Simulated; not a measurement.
# BSiH (singlet): trial inputs and their diagnosis at distance B2–H3 = 1.663 Å

4 inputs are run for BSiH (singlet) as typed; the log has to tell whether the result can be used and what must change.

The runs use an electronic-structure code, Gaussian basis; the settings change from run to run.

20 further runs of the same task are left out: 2 for a known fault of the program, 16 that didn't finish, 2 set aside as unsound or not needed.

### Step 1. What is computed

The geometry derives from a PBE0/def2-TZVP stationary point (not a proven minimum). One bond is set to the value named and the two fragments are kept rigid.

3 atoms, charge 0, spin multiplicity 1.

Atoms are counted from 1 here; the program's logs count them from 0.

Bond lengths: Si1–B2 1.895 Å.

### Step 2. Try 1

The input, in.yaml:

```yaml
crystal:
  periodic: [false, false, false]
  atoms:
    - {symbol: Si, position_ang: [0.000000, 0.000000, 1.817765]}
    - {symbol: B, position_ang: [0.000000, 0.000000, -0.077383]}
    - {symbol: H, position_ang: [0.000000, 0.000000, -1.740383]}
basis:
  gaussian: {orbitals: "6-31++G**"}
correlation: {method: sc_nevpt2, electrons: valence, active_space: {window: {electrons: 2, orbitals: 2}, places: [1, 2]}}
scf: {lower_state_search: off}
```

Run with:

```
> dft run in.yaml --threads 1 --pin off --events-out ev --progress --plain --max-ram 2393MiB
```

Output:

```text
Error: invalid value for `correlation.active_space`: name one of window, places and ras
```

Run time: 0.03 s. Hardware: 1 thread of Arm Neoverse V2, shared host.

**Diagnosis.** The run was refused. The active space is defined twice. Cure: keep one definition.

### Step 3. Try 2

The input, in.yaml:

```yaml
crystal:
  periodic: [false, false, false]
  atoms:
    - {symbol: Si, position_ang: [0.000000, 0.000000, 1.817765]}
    - {symbol: B, position_ang: [0.000000, 0.000000, -0.077383]}
    - {symbol: H, position_ang: [0.000000, 0.000000, -1.740383]}
basis:
  gaussian: {orbitals: aug-cc-pVDZ}
hamiltonian: {xc: pbe0}
correlation: {method: fic_mrcisd_q, electrons: valence, active_space: {window: {electrons: 2, orbitals: 2}}}
```

The command is unchanged.

Output:

```text
Error: invalid value for `correlation.active_space`: it starts from restricted Hartree–Fock orbitals; set hamiltonian.xc: hf without magnetization.spin_polarized
```

It took 0.03 s on 1 thread of Arm Neoverse V2, shared host.

Diagnosis: The run was refused. An active space is asked on a functional's orbitals. Cure: start from Hartree-Fock.

### Step 4. Try 3

The input, in.yaml:

```yaml
crystal:
  periodic: [false, false, false]
  atoms:
    - {symbol: Si, position_ang: [0.000000, 0.000000, 1.817765]}
    - {symbol: B, position_ang: [0.000000, 0.000000, -0.077383]}
    - {symbol: H, position_ang: [0.000000, 0.000000, -1.740383]}
basis:
  gaussian: {orbitals: cc-pVDZ}
hamiltonian: {xc: pbe}
correlation: {active_space: {window: {electrons: 2, orbitals: 2}}}
scf: {lower_state_search: light}
```

The command is unchanged.

Output:

```text
Error: invalid value for `correlation.active_space`: it starts from restricted Hartree–Fock orbitals; set hamiltonian.xc: hf without magnetization.spin_polarized
```

It took 0.03 s on 1 thread of Arm Neoverse V2, shared host.

**Diagnosis.** The run was refused. An active space is asked on a functional's orbitals. Cure: start from Hartree-Fock.

### Step 5. Try 4

The input, in.yaml:

```yaml
crystal:
  periodic: [false, false, false]
  atoms:
    - {symbol: Si, position_ang: [0.000000, 0.000000, 1.817765]}
    - {symbol: B, position_ang: [0.000000, 0.000000, -0.077383]}
    - {symbol: H, position_ang: [0.000000, 0.000000, -1.740383]}
basis:
  gaussian: {orbitals: 6-31G, point_charges: [{charge: 1.00, position_ang: [4.481, 0.577, -0.714]}]}
correlation: {method: sc_nevpt2, electrons: outside_noble_gas, active_space: {window: {electrons: 2, orbitals: 2}}}
scf: {omitted_lower_state_checks: [cluster_reference]}
magnetization: {spin_polarized: true, initial_magnetization: 0}
```

The command is unchanged.

Output:

```text
Error: invalid value for `correlation.active_space`: it starts from restricted Hartree–Fock orbitals; set hamiltonian.xc: hf without magnetization.spin_polarized
```

Run time: 0.03 s. Hardware: 1 thread of Arm Neoverse V2, shared host.

Diagnosis: The run was refused. An active space is asked on unrestricted orbitals. Cure: drop spin_polarized: true.

### Step 6. Summary

```
try                      level    ended                                                cause    time
  1      NEVPT2(2,2)/6-31++G**  refused                    the active space is defined twice  0.03 s
  2  MRCISD+Q(2,2)/aug-cc-pVDZ  refused  an active space is asked on a functional's orbitals  0.03 s
  3        CASSCF(2,2)/cc-pVDZ  refused  an active space is asked on a functional's orbitals  0.03 s
  4          NEVPT2(2,2)/6-31G  refused    an active space is asked on unrestricted orbitals  0.03 s
```

4 refused.
